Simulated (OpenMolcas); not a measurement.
# A workflow on quartet BH2Cl−

We compute the energy (UHF/STO-3G), then a single-point energy (CASSCF(3,3)/STO-3G), then a single-point energy (CASPT2(3,3)/STO-3G), then the energy (SC-NEVPT2(3,3)/STO-3G), then the energy (MRCI(3,3)/STO-3G) of quartet BH2Cl−. 

The results are computed with OpenMolcas 26.06.

3 further runs of the same task are left out: 1 for a known fault of the program, 2 set aside as unsound or not needed.

## 1. The structure to begin with

BH2Cl−: 4 atoms, total charge -1, spin state quartet. SMILES of the parent species: `[BH2-]Cl`. The coordinates come from a GFN2-xTB relaxation. That shape belongs to the parent species and isn't relaxed for this state.

Bond lengths: B1–Cl2 1.923 Å, B1–H3 1.212 Å, B1–H4 1.212 Å. Angles: Cl2–B1–H3 107.8°, Cl2–B1–H4 107.8°, H3–B1–H4 115.8°.

## 2. A single-point energy at UHF/STO-3G (run 1)

The input, mol.xyz:

```xyz
4

B     -0.072740    -0.194320    -0.337270
Cl     1.390160     0.062360     0.884750
H     -0.963970    -0.752550     0.264630
H     -0.353460     0.884500    -0.812110
```

The input, step1.inp:

```
&GATEWAY
 BASLIB=$CurrDir
 COORD=mol.xyz
 BASIS=STO-3G
 GROUP=NoSym

&SEWARD

&SCF
 UHF
 CHARGE=-1
 SPIN=4
 SCRAMBLE=0.25
 PRORBITALS=1 1
```

The basis set STO-3G is read from a file made from the Basis Set Exchange's data (not shown).

Run with:

```
export MOLCAS_MEM=1860
pymolcas step1.inp > step1.log
```

Output, cut to the lines that bear on the results:

```text
--- Start Module: gateway ---
[...]
--- Stop Module: gateway /rc=_RC_ALL_IS_WELL_ ---
--- Start Module: seward ---
[...]
      Basis functions           16
--- Stop Module: seward /rc=_RC_ALL_IS_WELL_ ---
--- Start Module: scf ---
[...]
       Convergence after  29 Iterations
[...]
::    Total SCF energy                               -479.5445384637
[...]
      Total spin, S                                     1.5006189510
[...]
      Total electronic charge=   25.000000
      Total            charge=   -1.000000
[...]
      Dipole Moment (debye):
      Origin of the operator (angstrom)=    0.9685    0.0036    0.5558
                   X=  4.8060E+00               Y=  5.0253E-01               Z=  3.5282E+00           Total=  5.9832E+00
      Center of Charge (angstrom)
[...]
--- Stop Module: scf /rc=_RC_ALL_IS_WELL_ ---
[...]
```

Run time: 2.1 s. Hardware: 1 thread of Arm Neoverse V1, shared host; peak memory 0.37 GiB.

## 3. A single-point energy at CASSCF(3,3)/STO-3G (run 2)

mol.xyz is that of step 2.

The input, step2.inp:

```
&GATEWAY
BasLib=$CurrDir
Coord=mol.xyz
Basis=STO-3G
Group=NoSym
&SEWARD
&RASSCF
FileOrb=$CurrDir/step1.UnaOrb
Spin=4
Nactel=3 0 0
Inactive=11
Ras2=3
OrbListing=Nothing
OrbAppear=Compact
```

The basis set STO-3G is read from a file made from the Basis Set Exchange's data (not shown).

Run with:

```
export MOLCAS_MEM=1860
pymolcas step2.inp > step2.log
```

Output, cut to the lines that bear on the results:

```text
--- Start Module: gateway ---
[...]
--- Stop Module: gateway /rc=_RC_ALL_IS_WELL_ ---
--- Start Module: seward ---
[...]
      Basis functions           16
--- Stop Module: seward /rc=_RC_ALL_IS_WELL_ ---
--- Start Module: rasscf ---
[...]
      Number of active orbitals                  3
[...]
      Spin quantum number                      1.5
[...]
      Active orbitals                            3
[...]
      Number of CSFs                             1
[...]
      Number of root(s) required                 1
[...]
      Convergence after 19 iterations
[...]
      printout of CI-coefficients larger than  0.05 for root  1
      energy=    -479.543914
      conf/sym  111     Coeff  Weight
             1  uuu   1.00000 1.00000
      Natural orbitals and occupation numbers for root  1
      sym 1:   1.000000   1.000000   1.000000
      ************************************************************************************************************************
      *                                                    Final results                                                     *
[...]
::    RASSCF root number  1 Total energy:   -479.54391417
[...]
      Total electronic charge=   25.000000
      Total            charge=   -1.000000
[...]
      Dipole Moment (debye):
      Origin of the operator (angstrom)=    0.9685    0.0036    0.5558
                   X=  4.5649E+00               Y=  5.0281E-01               Z=  3.3754E+00           Total=  5.6995E+00
      Center of Charge (angstrom)
[...]
--- Stop Module: rasscf /rc=_RC_ALL_IS_WELL_ ---
[...]
```

Wall time 2 s (1 thread of Arm Neoverse V1, shared host); peak memory 0.37 GiB.

## 4. The energy at CASPT2(3,3)/STO-3G (run 3)

mol.xyz is that of step 3.

The input, step3.inp:

```
&GATEWAY
 BASLIB=$CurrDir
 COORD=mol.xyz
 BASIS=STO-3G
 GROUP=NoSym

&SEWARD

&RASSCF
 FILEORB=$CurrDir/step2.RasOrb
 SPIN=4
 NACTEL=3 0 0
 INACTIVE=11
 RAS2=3
 ORBLISTING=Nothing
 ORBAPPEAR=Compact

&CASPT2
 IMAGINARY=0.1
 FROZEN=6
```

The basis set STO-3G is read from a file made from the Basis Set Exchange's data (not shown).

Run with:

```
export MOLCAS_MEM=1860
pymolcas step3.inp > step3.log
```

Output, cut to the lines that bear on the results:

```text
--- Start Module: gateway ---
[...]
--- Stop Module: gateway /rc=_RC_ALL_IS_WELL_ ---
[...]
      Basis functions           16
[...]
--- Start Module: rasscf ---
[...]
      Number of active orbitals                  3
[...]
      Spin quantum number                      1.5
[...]
      Active orbitals                            3
[...]
      Number of CSFs                             1
[...]
      Number of root(s) required                 1
[...]
      Convergence after  4 iterations
[...]
      printout of CI-coefficients larger than  0.05 for root  1
      energy=    -479.543914
      conf/sym  111     Coeff  Weight
             1  uuu   1.00000 1.00000
      Natural orbitals and occupation numbers for root  1
      sym 1:   1.000000   1.000000   1.000000
      ************************************************************************************************************************
      *                                                    Final results                                                     *
[...]
::    RASSCF root number  1 Total energy:   -479.54391417
[...]
      Total electronic charge=   25.000000
      Total            charge=   -1.000000
[...]
      Dipole Moment (debye):
      Origin of the operator (angstrom)=    0.9685    0.0036    0.5558
                   X=  4.5649E+00               Y=  5.0282E-01               Z=  3.3754E+00           Total=  5.6995E+00
      Center of Charge (angstrom)
[...]
--- Stop Module: rasscf /rc=_RC_ALL_IS_WELL_ ---
--- Start Module: caspt2 ---
[...]
 ###    WARNING: User changed nr of frozen orbitals.                         ###
 ###############################################################################
[...]
      E2 (Variational):          -0.0260757974
      Total energy:            -479.5699899679
[...]
      Reference weight:           0.98708
[...]
::    CASPT2 Root  1     Total energy:   -479.56998997
[...]
--- Stop Module: caspt2 /rc=_RC_ALL_IS_WELL_ ---
[...]
```

Run time: 1.8 s. Hardware: 1 thread of Arm Neoverse V1, shared host; peak memory 0.37 GiB.

(Continued in part 2 of 2.)
